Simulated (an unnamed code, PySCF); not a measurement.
## 3C-SiC: smallest direct gap on the k points sampled by level of theory

No measured value is used here.

Q: Put these levels in order of the smallest direct gap on the k points sampled that they give for 3C-SiC, smallest first: G0W0@PBE0 (PySCF), G0W0@PBEsol (unnamed code), LDA (unnamed code), r²SCAN (unnamed code).

A: LDA (4.51 eV), r²SCAN (5.05 eV), G0W0@PBEsol (5.76 eV), G0W0@PBE0 (6.22 eV)

At these levels the smallest gap is indirect and lower: G0W0@PBE0 2.79, r²SCAN 1.71, LDA 1.32, G0W0@PBEsol 2.41 eV. Computed values are for a static lattice.  A ± on a computed value is a rough bar: the spread of its extrapolation, a floor set from checks against published values, or a statistical error. Values are at the measured cell. Cutoffs differ between the levels. The unnamed code's density-functional and Hartree–Fock values are scalar-relativistic unless marked +SOC, with PAW data made under PBE.
